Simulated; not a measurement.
# Trigonal (grey) selenium under revPBE: structure, energy and stiffness, part 2 of 2

Aim: take selenium in the trigonal (grey) selenium structure, relax it, solve it on a dense k-mesh, switch on spin-orbit coupling, then scale the cell to 7 volumes from 88 to 112 % of the relaxed one and try a fit of the equation of state. The k-meshes are 5×5×4 for the relaxation; 6×6×6 for the dense run; 4×4×5 for spin-orbit coupling; 6×6×6 for the volumes. The starting cell is the deposited one, from the Crystallography Open Database.

DFT, revPBE, plane waves (420 eV) with PAW, scalar-relativistic.

## Step 6: Volume × 0.92

Input file input.yaml:

```yaml
crystal:
  lattice:
    - [6.1970365865, 0.0, 0.0]
    - [-3.0985182933, 5.3667911121, 0.0]
    - [0.0, 0.0, 4.8534402196]
  atoms:
    - { symbol: Se, position: [0.1533283339, 1.0, 0.3333333333] }
    - { symbol: Se, position: [1.0, 0.1533283339, 0.6666666667] }
    - { symbol: Se, position: [0.8466716661, 0.8466716661, 0.0] }
hamiltonian:
  xc: revpbe
  pseudopotentials:
    kind: paw
    paw:
      Se: "pseudopotentials/Se.paw"
basis:
  ecutwfc: 420
  fft_grid_basis: typed
kpoints:
  mp_grid: { grid: [6, 6, 6], shift: [0, 0, 0] }
magnetization:
  spin_polarized: false
scf:
  occupations: { method: fermi_dirac, width: 0.05 }
output:
  stress: true
```

The log of the run, cut to the lines that bear on the results:

```text
[...]
Pseudopotentials: kind: paw
Pseudopotential: Se, paw, valence charge 16, recommended cutoff 420 eV (normal), <dir>
Functional definition: revPBE
[...]
Crystal: 3 atoms, lattice volume = 161.417 Å³
Basis set: ecut = 420 eV, 3143 PW (Γ)
Bands: 28, of which v1, the nominal top of the filled ones, is band 24 counted from 1 (23 counted from 0)
Symmetry: 6 space group operations
Space group: P3121 (ITA 152), of the structure as read, at distance tolerance 5.4e-5 Å
k-points: 34 of 216 (time reversal used)
[...]
SCF iter   1: F=—  HF=-16420.269979 eV  |F-HF|=—  |Δ(HF+E_count)|=         —  Δρ=1.79e-3  dr2=4.39e-3  ethr=1.77e-3  ⟨swp⟩=6.3  Hψ=4121  notcnv=0
[...]
SCF iter   6: F=-16420.274178 eV  HF=-16420.274178 eV  |F-HF|=6.99e-8  |Δ(HF+E_count)|=   2.10e-6  Δρ=3.63e-6  dr2=3.42e-8  ethr=2.08e-10  ⟨swp⟩=3.0  Hψ=3976  notcnv=0
[...]
SCF converged after 6 iterations
Free energy (F): -16420.274178 eV
[...]
E sigma→0 (E₀):  -16420.274178 eV
Fermi energy:    1.487834 eV
[...]
--- Stress (GPa, compression-positive) ---
        1.532362       0.000000      -0.000000
        0.000000       1.532362       0.000000
       -0.000000       0.000000       3.202503
  P = ⅓ Tr σ = 2.0891 GPa (20.891 kbar)
```

Wall time 11 s (1 thread of an x86-64 CPU, shared host); peak memory 0.6 GiB.

## Step 7: Volume × 0.96

input.yaml: that of step 6 with these lines changed.

```diff
@@ -2,5 +2,5 @@
   lattice:
-    - [6.1970365865, 0.0, 0.0]
-    - [-3.0985182933, 5.3667911121, 0.0]
-    - [0.0, 0.0, 4.8534402196]
+    - [6.285577643, 0.0, 0.0]
+    - [-3.1427888215, 5.4434699163, 0.0]
+    - [0.0, 0.0, 4.9227844487]
   atoms:
```

The log of the run, cut to the lines that bear on the results:

```text
[...]
[... 3 set-up lines as earlier in the session ...]
[...]
Crystal: 3 atoms, lattice volume = 168.435 Å³
Basis set: ecut = 420 eV, 3329 PW (Γ)
Bands: 28, of which v1, the nominal top of the filled ones, is band 24 counted from 1 (23 counted from 0)
[... 1 set-up line as earlier in the session ...]
Space group: P3121 (ITA 152), of the structure as read, at distance tolerance 5.5e-5 Å
k-points: 34 of 216 (time reversal used)
[...]
SCF iter   1: F=—  HF=-16420.335285 eV  |F-HF|=—  |Δ(HF+E_count)|=         —  Δρ=1.77e-3  dr2=4.74e-3  ethr=1.77e-3  ⟨swp⟩=6.4  Hψ=4129  notcnv=0
[...]
SCF iter   6: F=-16420.339576 eV  HF=-16420.339576 eV  |F-HF|=6.04e-8  |Δ(HF+E_count)|=   1.76e-6  Δρ=3.72e-6  dr2=3.87e-8  ethr=2.08e-10  ⟨swp⟩=3.1  Hψ=3977  notcnv=0
[...]
SCF converged after 6 iterations
Free energy (F): -16420.339576 eV
[...]
E sigma→0 (E₀):  -16420.339576 eV
Fermi energy:    1.146555 eV
[...]
--- Stress (GPa, compression-positive) ---
        0.688657       0.000000       0.000000
        0.000000       0.688657      -0.000000
        0.000000       0.000000       1.436048
  P = ⅓ Tr σ = 0.9378 GPa (9.378 kbar)
```

Run time: 10 s. Hardware: 1 thread of an x86-64 CPU, shared host; peak memory 0.6 GiB.

## Step 8: Volume × 1.0

input.yaml: that of step 7 with these lines changed.

```diff
@@ -2,5 +2,5 @@
   lattice:
-    - [6.285577643, 0.0, 0.0]
-    - [-3.1427888215, 5.4434699163, 0.0]
-    - [0.0, 0.0, 4.9227844487]
+    - [6.3716921473, 0.0, 0.0]
+    - [-3.1858460737, 5.5180472646, 0.0]
+    - [0.0, 0.0, 4.9902282329]
   atoms:
```

The log of the run, cut to the lines that bear on the results:

```text
[...]
[... 3 set-up lines as earlier in the session ...]
[...]
Crystal: 3 atoms, lattice volume = 175.453 Å³
Basis set: ecut = 420 eV, 3437 PW (Γ)
Bands: 28, of which v1, the nominal top of the filled ones, is band 24 counted from 1 (23 counted from 0)
[... 2 set-up lines as earlier in the session ...]
k-points: 34 of 216 (time reversal used)
[...]
SCF iter   1: F=—  HF=-16420.355333 eV  |F-HF|=—  |Δ(HF+E_count)|=         —  Δρ=1.75e-3  dr2=5.04e-3  ethr=1.77e-3  ⟨swp⟩=6.4  Hψ=4123  notcnv=0
[...]
SCF iter   6: F=-16420.359544 eV  HF=-16420.359544 eV  |F-HF|=4.56e-8  |Δ(HF+E_count)|=   1.26e-6  Δρ=3.65e-6  dr2=4.17e-8  ethr=2.08e-10  ⟨swp⟩=3.5  Hψ=4044  notcnv=0
[...]
SCF converged after 6 iterations
Free energy (F): -16420.359544 eV
[...]
E sigma→0 (E₀):  -16420.359544 eV
Fermi energy:    0.831715 eV
[...]
--- Stress (GPa, compression-positive) ---
        0.004535      -0.000000      -0.000000
       -0.000000       0.004535       0.000000
        0.000000       0.000000       0.011159
  P = ⅓ Tr σ = 0.0067 GPa (0.067 kbar)
```

It took 13 s on 1 thread of an x86-64 CPU, shared host; peak memory 0.61 GiB.

## Step 9: Volume × 1.04

input.yaml: that of step 8 with these lines changed.

```diff
@@ -2,5 +2,5 @@
   lattice:
-    - [6.3716921473, 0.0, 0.0]
-    - [-3.1858460737, 5.5180472646, 0.0]
-    - [0.0, 0.0, 4.9902282329]
+    - [6.4555398173, 0.0, 0.0]
+    - [-3.2277699087, 5.5906614769, 0.0]
+    - [0.0, 0.0, 5.0558966614]
   atoms:
```

The log of the run, cut to the lines that bear on the results:

```text
[...]
[... 3 set-up lines as earlier in the session ...]
[...]
Crystal: 3 atoms, lattice volume = 182.471 Å³
Basis set: ecut = 420 eV, 3605 PW (Γ)
Bands: 28, of which v1, the nominal top of the filled ones, is band 24 counted from 1 (23 counted from 0)
[... 1 set-up line as earlier in the session ...]
Space group: P3121 (ITA 152), of the structure as read, at distance tolerance 5.7e-5 Å
k-points: 34 of 216 (time reversal used)
[...]
SCF iter   1: F=—  HF=-16420.338717 eV  |F-HF|=—  |Δ(HF+E_count)|=         —  Δρ=1.74e-3  dr2=5.39e-3  ethr=1.77e-3  ⟨swp⟩=6.5  Hψ=4134  notcnv=0
[...]
SCF iter   6: F=-16420.342756 eV  HF=-16420.342756 eV  |F-HF|=2.07e-8  |Δ(HF+E_count)|=   7.09e-7  Δρ=3.91e-6  dr2=5.15e-8  ethr=2.08e-10  ⟨swp⟩=3.0  Hψ=3972  notcnv=0
[...]
SCF converged after 6 iterations
Free energy (F): -16420.342756 eV
[...]
E sigma→0 (E₀):  -16420.342756 eV
Entropy (-TS):   -0.000000 eV (-0.000 meV/atom)
Fermi energy:    0.540348 eV
[...]
--- Stress (GPa, compression-positive) ---
       -0.550589       0.000000      -0.000000
        0.000000      -0.550589      -0.000000
        0.000000      -0.000000      -1.139174
  P = ⅓ Tr σ = -0.7468 GPa (-7.468 kbar)
```

Wall time 16 s (1 thread of an x86-64 CPU, shared host); peak memory 0.62 GiB.

## Step 10: Volume × 1.08

input.yaml: that of step 9 with these lines changed.

```diff
@@ -2,5 +2,5 @@
   lattice:
-    - [6.4555398173, 0.0, 0.0]
-    - [-3.2277699087, 5.5906614769, 0.0]
-    - [0.0, 0.0, 5.0558966614]
+    - [6.5372641869, 0.0, 0.0]
+    - [-3.2686320935, 5.6614368571, 0.0]
+    - [0.0, 0.0, 5.119902148]
   atoms:
```

The log of the run, cut to the lines that bear on the results:

```text
[...]
[... 3 set-up lines as earlier in the session ...]
[...]
Crystal: 3 atoms, lattice volume = 189.489 Å³
Basis set: ecut = 420 eV, 3677 PW (Γ)
Bands: 28, of which v1, the nominal top of the filled ones, is band 24 counted from 1 (23 counted from 0)
[... 2 set-up lines as earlier in the session ...]
k-points: 34 of 216 (time reversal used)
[...]
SCF iter   1: F=—  HF=-16420.292505 eV  |F-HF|=—  |Δ(HF+E_count)|=         —  Δρ=1.73e-3  dr2=5.77e-3  ethr=1.77e-3  ⟨swp⟩=6.5  Hψ=4139  notcnv=0
[...]
SCF iter   6: F=-16420.296224 eV  HF=-16420.296224 eV  |F-HF|=1.32e-8  |Δ(HF+E_count)|=   2.51e-7  Δρ=3.64e-6  dr2=5.54e-8  ethr=2.08e-10  ⟨swp⟩=4.8  Hψ=3725  notcnv=0
[...]
SCF converged after 6 iterations
Free energy (F): -16420.296224 eV
[...]
E sigma→0 (E₀):  -16420.296224 eV
Entropy (-TS):   -0.000000 eV (-0.000 meV/atom)
Fermi energy:    0.269966 eV
[...]
--- Stress (GPa, compression-positive) ---
       -1.000761      -0.000000      -0.000000
       -0.000000      -1.000761      -0.000000
       -0.000000      -0.000000      -2.067346
  P = ⅓ Tr σ = -1.3563 GPa (-13.563 kbar)
```

Run time: 15 s. Hardware: 1 thread of an x86-64 CPU, shared host; peak memory 0.62 GiB.

## Step 11: Volume × 1.12

input.yaml: that of step 10 with these lines changed.

```diff
@@ -2,5 +2,5 @@
   lattice:
-    - [6.5372641869, 0.0, 0.0]
-    - [-3.2686320935, 5.6614368571, 0.0]
-    - [0.0, 0.0, 5.119902148]
+    - [6.6169947787, 0.0, 0.0]
+    - [-3.3084973894, 5.730485575, 0.0]
+    - [0.0, 0.0, 5.1823461333]
   atoms:
```

The log of the run, cut to the lines that bear on the results:

```text
[...]
[... 3 set-up lines as earlier in the session ...]
[...]
Crystal: 3 atoms, lattice volume = 196.507 Å³
Basis set: ecut = 420 eV, 3809 PW (Γ)
Bands: 28, of which v1, the nominal top of the filled ones, is band 24 counted from 1 (23 counted from 0)
[... 1 set-up line as earlier in the session ...]
Space group: P3121 (ITA 152), of the structure as read, at distance tolerance 5.8e-5 Å
k-points: 34 of 216 (time reversal used)
[...]
SCF iter   1: F=—  HF=-16420.222194 eV  |F-HF|=—  |Δ(HF+E_count)|=         —  Δρ=1.73e-3  dr2=6.17e-3  ethr=1.77e-3  ⟨swp⟩=6.6  Hψ=4134  notcnv=0
[...]
SCF iter   6: F=-16420.225647 eV  HF=-16420.225647 eV  |F-HF|=8.88e-9  |Δ(HF+E_count)|=   4.64e-7  Δρ=3.54e-6  dr2=5.63e-8  ethr=2.08e-10  ⟨swp⟩=4.6  Hψ=3646  notcnv=0
[...]
SCF converged after 6 iterations
Free energy (F): -16420.225647 eV
[...]
E sigma→0 (E₀):  -16420.225647 eV
Entropy (-TS):   -0.000000 eV (-0.000 meV/atom)
Fermi energy:    0.018291 eV
[...]
--- Stress (GPa, compression-positive) ---
       -1.365245       0.000000      -0.000000
       -0.000000      -1.365245      -0.000000
       -0.000000      -0.000000      -2.814997
  P = ⅓ Tr σ = -1.8485 GPa (-18.485 kbar)
```

Wall time 11 s (1 thread of an x86-64 CPU, shared host); peak memory 0.64 GiB.

## Step 12: The equation of state

The cell was scaled evenly, with its shape and the fractional positions fixed.

| V (Å³/atom) | E − E₀ (meV/atom) | P from the stress (GPa) | P from the fit (GPa) | gap on the mesh (eV) |
| --- | --- | --- | --- | --- |
| 51.466 | 69.0 | 3.52 | 3.52 | 2.27 |
| 53.806 | 28.4 | 2.09 | 2.09 | 2.13 |
| 56.145 | 6.6 | 0.94 | 0.94 | 2.01 |
| 58.484 | 0.0 | 0.01 | 0.01 | 1.89 |
| 60.824 | 5.6 | -0.75 | -0.75 | 1.79 |
| 63.163 | 21.1 | -1.36 | -1.36 | 1.69 |
| 65.502 | 44.6 | -1.85 | -1.85 | 1.60 |

A third-order Birch-Murnaghan fit gives V₀ = 58.504 Å³/atom, B₀ = 21 GPa and B₀′ = 4.3; it misses no point by more than 0.01 meV/atom.

## Step 13: Outcome

The summary covers parts 1 to 2.

| quantity | value |
| --- | --- |
| space group (spins left aside) | P3_121 (No. 152) |
| conventional cell | a = 6.372 Å, c = 4.990 Å (c/a = 0.783) |
| volume | 58.484 Å³/atom |
| shortest distance | 2.373 Å |
| against the deposited volume | +114.5 % (27.261 Å³/atom) |
| gap on the mesh | 1.89 eV |
| gap with spin-orbit coupling, on another mesh | 1.92 eV |
| V₀, B₀, B₀′ | 58.504 Å³/atom, 21 GPa, 4.3 |

The relaxed volume lies 114.5 % above the deposited cell. No dispersion term holds the layers, chains or molecules together, so the cell swells. It has a gap of 1.89 eV on the mesh. Band edges may lie between mesh points, so the true gap at this level can be smaller. The spin-orbit run has a gap of 1.92 eV against 1.89 eV; the two meshes hold different k-points, and a band edge that one misses the other may hit, so the change says little about spin-orbit coupling. The total energy of the spin-orbit run lies -0.17 eV/atom from the scalar one, but the two kinds of run don't share a zero of energy: only differences within one kind count. B₀ comes out at 21 GPa; even scaling stretches the bonds with the cell, so it lies well above the modulus that a cell free to change shape would show.
